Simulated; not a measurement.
in.yaml

```yaml
crystal:
  periodic: [false, false, false]
  atoms:
    - {symbol: Al, position_ang: [0.000000, 0.000000, 0.000000]}
    - {symbol: H, position_ang: [0.000000, 0.000000, 1.604550]}
basis:
  gaussian: {orbitals: "6-31G*"}
magnetization: {spin_polarized: false, initial_magnetization: 2}
correlation: {method: sc_nevpt2, electrons: outside_noble_gas, active_space: {window: {electrons: 4, orbitals: 4}, states: [{multiplicity: 3, weights: [0]}]}}
```

```sh
$ dft run in.yaml --threads 1 --pin off --events-out ev --progress --plain --max-ram 2393MiB
```

Problem. One thing in this input was set wrong on purpose, beside settings that are merely unusual. What is the gravest fault, and what does the program do?

Solution. Impossible set of states or weights. How the run ends: refused.
```
Error: set 0 asks for 1 states and needs as many positive weights; it has [0.0]
```

Timing: the calculation behind this (2 atoms in its input) lasted 0.03 s of wall time on one thread of Arm Neoverse V1. The host was shared, so the time is rough. The program was a development build.
